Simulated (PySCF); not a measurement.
Ligand series Mo(CO)5L. All species are isolated molecules in the gas phase. One relaxed conformer stands for each flexible species; it need not be the lowest. Multiplicities are imposed; where one is given, others were not computed. In the def2 sets, heavy atoms carry core potentials. Quantity: electronic binding energy of the ligand (relaxed singlet parts, no counterpoise or zero-point term). Level 1: PBE-D3(BJ)/def2-TZVP // BP86-D3(BJ)/def2-SVP (PySCF). Level 2: TPSSh-D3(BJ)/def2-TZVP // BP86-D3(BJ)/def2-SVP (PySCF).

```tsv
case	level 1 (kcal/mol)	level 2 (kcal/mol)
H2O: [Mo(CO)5(H2O)]	21.2	21.6
O(CH3)2: [Mo(CO)5(O(CH3)2)]	23.1	25.0
H2S: [Mo(CO)5(H2S)]	26.3	27.3
C2H4: [Mo(CO)5(C2H4)]	29.4	30.5
NH3: [Mo(CO)5(NH3)]	32.5	withheld
CNCH3: [Mo(CO)5(CNCH3)]	47.1	47.8
```

Question: Fit level 2 = a + b·x to the 5 complete rows by least squares, with x = level 1 in kcal/mol. Give a, b and the rms residual, and predict the withheld value.

Answer: Means of the 5 rows: x̄ = 29.42, ȳ = 30.44 kcal/mol. Σ(x − x̄)² = 429.83 and Σ(x − x̄)(y − ȳ) = 423.77, so b = 0.986 and a = ȳ − b·x̄ = 1.43 kcal/mol. The rms residual is 0.49 kcal/mol. At x = 32.5 the line gives 33.5 kcal/mol. The run for NH3: [Mo(CO)5(NH3)] gave 33.6 kcal/mol, so the line is off by 0.1 kcal/mol, within twice the rms residual.

Codes: PySCF.
